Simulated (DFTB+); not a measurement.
# C4H3N (SMILES C#CC1C=N1): DFTB2, part 2 of 2

DFTB+ 25.1. Earlier steps stand in the parts before.

**3. The distorted shape at the same level**

start.gen reads:

```
8 C
C N H
   1  1     -1.149214      1.744036      0.636457
   2  1     -0.458844      0.843546      0.250497
   3  1      0.351946     -0.235264     -0.215823
   4  1     -0.253424     -1.497234     -0.630453
   5  2      0.099196     -0.794424     -1.599763
   6  3     -1.743854      2.535526      0.982307
   7  3      1.696470     -0.216960      0.215720
   8  3     -0.714344     -2.408804     -0.336103
```

dftb_in.hsd reads:

```
Geometry = GenFormat {
  <<< "start.gen"
}

Hamiltonian = DFTB {
  SCC = Yes
  SlaterKosterFiles = Type2FileNames {
    Prefix = "slakos/"
    Separator = ""
    Suffix = ".spl"
    LowerCaseTypeName = Yes
  }
  MaxAngularMomentum {
    C = "p"
    N = "p"
    H = "s"
  }
  SCCTolerance = 1e-08
  MaxSCCIterations = 300
  Filling = Fermi {
    Temperature [Kelvin] = 300
  }
  SpinPolarisation = Colinear {
    UnpairedElectrons = 0
  }
  SpinConstants {
    ShellResolvedSpin = No
    C = -0.023
    N = -0.026
    H = -0.072
  }
}

Analysis {
  PrintForces = Yes
}

Options {
  WriteResultsTag = Yes
}

ParserOptions {
  ParserVersion = 14
}
```

On the command line:

```
$ dftb+ > output.log
```

Standard output:

```text
|  DFTB+ development version (commit: a23bfb2)

Reading input file 'dftb_in.hsd'
Parser version: 14

--------------------------------------------------------------------------------
Reading SK-files:
./slakos/cc.spl
./slakos/cn.spl
./slakos/ch.spl
./slakos/nn.spl
./slakos/nh.spl
./slakos/hh.spl
Done.

Processed input in HSD format written to 'dftb_pin.hsd'

Starting initialization...
--------------------------------------------------------------------------------
OpenMP threads:              1
Chosen random seed:          373183808
Current stacksize:           unlimited
Mode:                        Static calculation
Self consistent charges:     Yes
SCC-tolerance:                 0.100000E-07
Max. scc iterations:                    300
Shell resolved Hubbard:      No
Spin polarisation:           Yes
Nr. of up electrons:            12.000000
Nr. of down electrons:          12.000000
Periodic boundaries:         No
Electronic solver:           Relatively robust
Mixer:                       Broyden mixer
Mixing parameter:                  0.200000
Nr. of chrg. vec. in memory:            300
Max. SCC-cycles:                        300
Electronic temperature:              0.950045E-03 H      0.258520E-01 eV
Initial charges:             Set automatically (system chrg:   0.000E+00)
Included shells:             C:  s, p
                             N:  s, p
                             H:  s
Spin coupling constants:     C   1(s)-1(s):  -0.230000E-01
                             C   1(s)-2(p):  -0.230000E-01
                             C   2(p)-1(s):  -0.230000E-01
                             C   2(p)-2(p):  -0.230000E-01
                             N   1(s)-1(s):  -0.260000E-01
                             N   1(s)-2(p):  -0.260000E-01
                             N   2(p)-1(s):  -0.260000E-01
                             N   2(p)-2(p):  -0.260000E-01
                             H   1(s)-1(s):  -0.720000E-01
Extra options:
                             Mulliken analysis
                             Force calculation
Force type                   original

--------------------------------------------------------------------------------

***  Geometry step: 0

 iSCC Total electronic   Diff electronic      SCC error
    1   -0.10669078E+02    0.00000000E+00    0.52230821E+00
    2   -0.10650809E+02   -0.10669078E+02    0.33666644E+00
    3   -0.10679146E+02    0.18268703E-01    0.16446466E+00
    4   -0.10688696E+02   -0.28336312E-01    0.13762422E-01
    5   -0.10688776E+02   -0.95504273E-02    0.32868947E-02
    6   -0.10688780E+02   -0.79707174E-04    0.19586077E-02
    7   -0.10688780E+02   -0.39880917E-05    0.16968466E-03
    8   -0.10688780E+02   -0.76594335E-06    0.40369320E-04
    9   -0.10688780E+02   -0.85039975E-08    0.68927494E-05
   10   -0.10688780E+02   -0.89022834E-09    0.21164019E-05
   11   -0.10688780E+02   -0.30462743E-10    0.97844904E-06
   12   -0.10688780E+02   -0.14956925E-11    0.74211726E-07
   13   -0.10688780E+02   -0.27178260E-12    0.50041968E-07
   14   -0.10688780E+02   -0.53290705E-14    0.21059154E-10

Total Energy:                      -10.1509335766 H         -276.2210 eV
Extrapolated to 0K:                -10.1509335766 H         -276.2210 eV
Total Mermin free energy:          -10.1509335766 H         -276.2210 eV
Force related energy:              -10.1509335766 H         -276.2210 eV

--------------------------------------------------------------------------------
--------------------------------------------------------------------------------
SCC                                    +       0.01 ( 82.6%)       0.02 ( 90.0%)
--------------------------------------------------------------------------------
Missing                                +       0.00 ( 17.4%)       0.00 ( 10.0%)
Total                                  =       0.01 (100.0%)       0.02 (100.0%)
--------------------------------------------------------------------------------
```

detailed.out:

```text
Fermi distribution function

Calculation with static geometry

********************************************************************************
 iSCC Total electronic   Diff electronic      SCC error
   14   -0.10688780E+02   -0.53290705E-14    0.21059154E-10
********************************************************************************

 Total charge:     0.00000000

 Atomic gross charges (e)
 Atom           Charge
    1      -0.22647667
    2      -0.03247940
    3       0.08773744
    4       0.05032232
    5      -0.17031964
    6       0.16679977
    7      -0.00619058
    8       0.13060676

Nr. of electrons (up):     12.00000000
Atom populations (up)
 Atom       Population
    1       2.11323833
    2       2.01623970
    3       1.95613128
    4       1.97483884
    5       2.58515982
    6       0.41660012
    7       0.50309529
    8       0.43469662

l-shell populations (up)
 Atom Sh.   l       Population
    1   1   0       0.62356802
    1   2   1       1.48967031
    2   1   0       0.59416835
    2   2   1       1.42207135
    3   1   0       0.58637103
    3   2   1       1.36976025
    4   1   0       0.60077234
    4   2   1       1.37406650
    5   1   0       0.80565659
    5   2   1       1.77950323
    6   1   0       0.41660012
    7   1   0       0.50309529
    8   1   0       0.43469662

Orbital populations (up)
 Atom Sh.   l   m       Population  Label
    1   1   0   0       0.62356802  s
    1   2   1  -1       0.48481049  p_y
    1   2   1   0       0.51182769  p_z
    1   2   1   1       0.49303213  p_x
    2   1   0   0       0.59416835  s
    2   2   1  -1       0.46079805  p_y
    2   2   1   0       0.48927572  p_z
    2   2   1   1       0.47199758  p_x
    3   1   0   0       0.58637103  s
    3   2   1  -1       0.45309711  p_y
    3   2   1   0       0.47429550  p_z
    3   2   1   1       0.44236764  p_x
    4   1   0   0       0.60077234  s
    4   2   1  -1       0.42741013  p_y
    4   2   1   0       0.51154756  p_z
    4   2   1   1       0.43510881  p_x
    5   1   0   0       0.80565659  s
    5   2   1  -1       0.57847732  p_y
    5   2   1   0       0.65879732  p_z
    5   2   1   1       0.54222859  p_x
    6   1   0   0       0.41660012  s
    7   1   0   0       0.50309529  s
    8   1   0   0       0.43469662  s

Nr. of electrons (down):     12.00000000
Atom populations (down)
 Atom       Population
    1       2.11323833
    2       2.01623970
    3       1.95613128
    4       1.97483884
    5       2.58515982
    6       0.41660012
    7       0.50309529
    8       0.43469662

l-shell populations (down)
 Atom Sh.   l       Population
    1   1   0       0.62356802
    1   2   1       1.48967031
    2   1   0       0.59416835
    2   2   1       1.42207135
    3   1   0       0.58637103
    3   2   1       1.36976025
    4   1   0       0.60077234
    4   2   1       1.37406650
    5   1   0       0.80565659
    5   2   1       1.77950323
    6   1   0       0.41660012
    7   1   0       0.50309529
    8   1   0       0.43469662

Orbital populations (down)
 Atom Sh.   l   m       Population  Label
    1   1   0   0       0.62356802  s
    1   2   1  -1       0.48481049  p_y
    1   2   1   0       0.51182769  p_z
    1   2   1   1       0.49303213  p_x
    2   1   0   0       0.59416835  s
    2   2   1  -1       0.46079805  p_y
    2   2   1   0       0.48927572  p_z
    2   2   1   1       0.47199758  p_x
    3   1   0   0       0.58637103  s
    3   2   1  -1       0.45309711  p_y
    3   2   1   0       0.47429550  p_z
    3   2   1   1       0.44236764  p_x
    4   1   0   0       0.60077234  s
    4   2   1  -1       0.42741013  p_y
    4   2   1   0       0.51154756  p_z
    4   2   1   1       0.43510881  p_x
    5   1   0   0       0.80565659  s
    5   2   1  -1       0.57847732  p_y
    5   2   1   0       0.65879732  p_z
    5   2   1   1       0.54222859  p_x
    6   1   0   0       0.41660012  s
    7   1   0   0       0.50309529  s
    8   1   0   0       0.43469662  s

Spin  up
Fermi level:                        -0.1492734607 H           -4.0619 eV
Band energy:                        -5.1821648986 H         -141.0139 eV
TS:                                  0.0000000000 H            0.0000 eV
Band free energy (E-TS):            -5.1821648986 H         -141.0139 eV
Extrapolated E(0K):                 -5.1821648986 H         -141.0139 eV
Input / Output electrons (up):     12.0000000000     12.0000000000

Spin  down
Fermi level:                        -0.1492734607 H           -4.0619 eV
Band energy:                        -5.1821648986 H         -141.0139 eV
TS:                                  0.0000000000 H            0.0000 eV
Band free energy (E-TS):            -5.1821648986 H         -141.0139 eV
Extrapolated E(0K):                 -5.1821648986 H         -141.0139 eV
Input / Output electrons (down):     12.0000000000     12.0000000000

Energy H0:                         -10.6984759543 H         -291.1203 eV
Energy SCC:                          0.0096954626 H            0.2638 eV
Energy SPIN:                         0.0000000000 H            0.0000 eV
Total Electronic energy:           -10.6887804917 H         -290.8565 eV
Repulsive energy:                    0.5378469151 H           14.6356 eV
Total energy:                      -10.1509335766 H         -276.2210 eV
Extrapolated to 0:                 -10.1509335766 H         -276.2210 eV
Total Mermin free energy:          -10.1509335766 H         -276.2210 eV
Force related energy:              -10.1509335766 H         -276.2210 eV

Non-constrained calculation

SCC converged

Total Forces
    1     -0.001958816417      0.003584901245      0.002478041678
    2      0.008161852545     -0.004998708959     -0.004403652045
    3      0.088407894847     -0.001628499374      0.023899582945
    4     -0.000688376389     -0.009426887060      0.030510513093
    5      0.010570071758      0.020482089859     -0.032053464841
    6     -0.011441644489      0.014817281182      0.006320111074
    7     -0.082747378421     -0.001421174204     -0.027022117642
    8     -0.010303603433     -0.021409002689      0.000270985738

Maximal derivative component:        0.884079E-01 au

Dipole moment:   -0.22349914   -0.51664902    0.35554555 au
Dipole moment:   -0.56807821   -1.31319092    0.90370671 Debye
```

Run time: 0.06 s. Hardware: 1 thread of AMD EPYC 9R45 (Zen 5), shared host.

**4. What came out**

The summary covers parts 1 to 2.

Level: DFTB2.

| quantity | value |
| --- | --- |
| first shape: total energy | -10.18012 Eh |
| first shape: dipole moment | 1.70 D |
| first shape: HOMO energy | -6.40 eV |
| first shape: LUMO energy | -1.49 eV |
| first shape: HOMO–LUMO gap | 4.91 eV |
| first shape: largest force on an atom | 1.775 eV/Å |
| distorted shape: total energy | -10.15093 Eh |
| distorted shape: dipole moment | 1.69 D |
| distorted shape: HOMO energy | -6.48 eV |
| distorted shape: LUMO energy | -1.64 eV |
| distorted shape: HOMO–LUMO gap | 4.84 eV |
| distorted shape: largest force on an atom | 4.710 eV/Å |
| energy change with the C3–H7 bond stretched from 1.086 to 1.412 Å | 0.794 eV |

With the C3–H7 bond stretched from 1.086 to 1.412 Å the energy rises by 0.79 eV (76.6 kJ/mol). The first shape isn't relaxed at this level, so the change isn't measured from a minimum. The largest force (first shape) is 1.77 eV/Å: the shape isn't a stationary point for this species at this level. The dipole (first shape) comes from point charges on the atoms alone, without atomic dipoles, so it is partial. Mulliken charges (first shape) run from -0.23 on C1 to +0.17 on H6. The dipole (distorted shape) comes from point charges on the atoms alone, without atomic dipoles, so it is partial. Mulliken charges (distorted shape) run from -0.23 on C1 to +0.17 on H6.
